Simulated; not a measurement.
A rate constant, worked out

An elementary step of CH$_{5}$NOS, singlet (CH₂OS ([O][CH][SH]) + NH₃ → CH₂OS ([OH][CH][S]) + NH₃; H–S, H–N broken or loosened, H–N, O–H formed or tightened). The start structure is the complex of the reactants, bound by 0.27 eV, and the electronic barrier above it is 0.233 eV by CCSD(T) at an estimated basis limit (MP2 extrapolated from triple and quadruple zeta, plus CCSD(T) − MP2 in triple zeta). Basis: def2-TZVPP and def2-QZVPP; cores frozen in the correlated methods. Extrapolation: Hartree–Fock as exp(−7.88 √X), correlation as X^−2.97. Harmonic wavenumbers at PBE0-D4/def2-TZVP, in cm⁻¹:

Start: 129, 133, 168, 171, 260, 405, 490, 757, 762, 963, 1073, 1090, 1392, 1651, 1678, 1758, 2209, 2965, 3477, 3606, 3639.

Saddle: 582i, 182, 262, 334, 362, 405, 549, 608, 844, 962, 1214, 1361, 1376, 1489, 1624, 1675, 1703, 2974, 3226, 3552, 3638.

Work out the transition-state-theory rate constant at 400 K from these numbers alone (harmonic vibrations; rotation, path degeneracy and anharmonicity left out), and the Wigner tunnelling factor. Use 1 cm⁻¹ = 1.2398 × 10⁻⁴ eV and k_B = 8.617 × 10⁻⁵ eV/K.

Zero-point energies, half the sums: start 28776/2 cm⁻¹ = 1.7839 eV; saddle, real modes only, 28340/2 cm⁻¹ = 1.7569 eV.
Barrier with zero-point energy: 0.233 + 1.7569 − 1.7839 = 0.2060 eV.
k_BT = 0.03447 eV, so the barrier is 5.98 k_BT.
Vibrational partition functions from the zero-point level, ln q = −Σ ln(1 − exp(−hν/k_BT)): start 4.700, saddle 2.557.
k = (k_BT/h) exp(ln q‡ − ln q) exp(−E0/k_BT), with log₁₀(k_BT/h in s⁻¹) = 12.92: log₁₀ k = 12.92 + (-2.143 − 5.98)/2.3026 = 9.39, so k ≈ 2 × 10^(9) s⁻¹.
Wigner factor: 1 + (hν‡/k_BT)²/24 = 1 + (2.09)²/24 = 1.18. A change of 1 kcal/mol (0.043 eV) in the barrier would change k by a factor of 3.5 at this temperature.

T1 diagnostic: at most 0.017.

Labels in which every atom is bracketed show which atoms are joined, not bond orders.

For scale, one of the runs: CCSD(T)/def2-TZVPP, 205 basis functions (an equivalent command: `dft run in.yaml --threads 4`). The run took 52 s on 4 CPU threads (shared host), with 2.7 GiB of host memory at its peak.
